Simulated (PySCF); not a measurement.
Gas-phase reaction: 2 C₅H₆ (cyclopentadiene) → C₄H₆ (butadiene) + C₆H₆

Method: PySCF energies (xtb for GFN2) plus ideal-gas RRHO corrections (1 bar). 'Table' is the NASA 1993 thermochemical table (part measured, part estimated). † marks an energy on the PBE0/def2-TZVP geometry and frequencies; other levels use their own. MP2 and CCSD(T) freeze the core. 6-31G* has spherical d functions here. All species are closed-shell singlets. B3LYP is the form with VWN-RPA correlation. MP2 isn't extrapolated to the basis-set limit; its ΔH°(298 K) is -76.7 kJ in def2-SVP and -76.8 kJ in def2-TZVPP. CCSD(T) isn't extrapolated to the basis-set limit. The harmonic model lacks anharmonicity and excited electronic states, which grow with temperature; levels with a mode under 35 cm⁻¹ are left out. Internal rotation in C₄H₆ (butadiene) is treated as a harmonic vibration of one conformer, which makes the entropy rough. The table's entry may be an old estimate for C₅H₆ (cyclopentadiene) (not checked at source). Warning, point group unlike the PBE0 one: C₅H₆ (cyclopentadiene) (GFN2-xTB).

```
level               ΔH°(298 K), kJ  minus table  ΔG°(800 K), kJ
------------------  --------------  -----------  --------------
table                        -75.7            -           -78.0
B3LYP/6-31G*                 -97.4        -21.7           -96.7
CCSD(T)/def2-SVP†            -75.7          0.0           -75.3
GFN2-xTB                      -8.8         66.9            -2.2
MP2/def2-SVP†                -76.7         -1.0           -76.3
MP2/def2-TZVPP†              -76.8         -1.1           -76.4
PBE/def2-SVP                 -73.6          2.1           -71.5
PBE/def2-TZVP†               -77.2         -1.5           -76.8
PBE0/def2-TZVP               -69.8          5.9           -69.4
r2SCAN/def2-TZVP†            -86.5        -10.8           -86.0
ωB97M-V/def2-TZVP†           -71.7          4.0           -71.2
ωB97X-V/def2-TZVP†           -65.1         10.6           -64.6
```
